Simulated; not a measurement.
We consider tetragonal perovskite BaTiO3 (room-temperature form, which distorts further on cooling), described by RPBE (PAW).

Run with plane-wave cutoff 520 eV, 8×8×8 k mesh, Fermi–Dirac smearing 0.01 eV, no spin polarisation, scalar-relativistic PAW data made under PBE.

Cell (relaxed at this level):

```cif
data_BaO3Ti
_chemical_formula_sum 'Ba1 Ti1 O3'
_space_group_name_H-M_alt 'P4mm'
_space_group_IT_number 99
_space_group_name_Hall 'P 4 -2'
_cell_length_a 3.98674
_cell_length_b 3.98674
_cell_length_c 4.44285
_cell_angle_alpha 90.000
_cell_angle_beta 90.000
_cell_angle_gamma 90.000
loop_
_atom_site_label
_atom_site_type_symbol
_atom_site_symmetry_multiplicity
_atom_site_Wyckoff_symbol
_atom_site_fract_x
_atom_site_fract_y
_atom_site_fract_z
_atom_site_occupancy
Ba1 Ba 1 a 0.00000 0.00000 0.03031 1
Ti1 Ti 1 b 0.50000 0.50000 0.54009 1
O1 O 1 b 0.50000 0.50000 0.94307 1
O2 O 2 c 0.00000 0.50000 0.47526 1
```

Question: What does this level give for the bulk modulus B0, band gap and smallest direct gap on the k points sampled?

Answer: 
bulk modulus B0: 38.2 GPa
band gap: 1.86 eV
smallest direct gap on the k points sampled: 2.53 eV

Note: the relaxation could not lower the start's symmetry, so the cell can be a saddle point above a distorted one; the bulk modulus comes from volumes at which shape and atoms were relaxed.

Spin–orbit coupling is not included.

The computed numbers hold no vibrational or temperature effects.

It cost very roughly 11 core-minutes of CPU time.
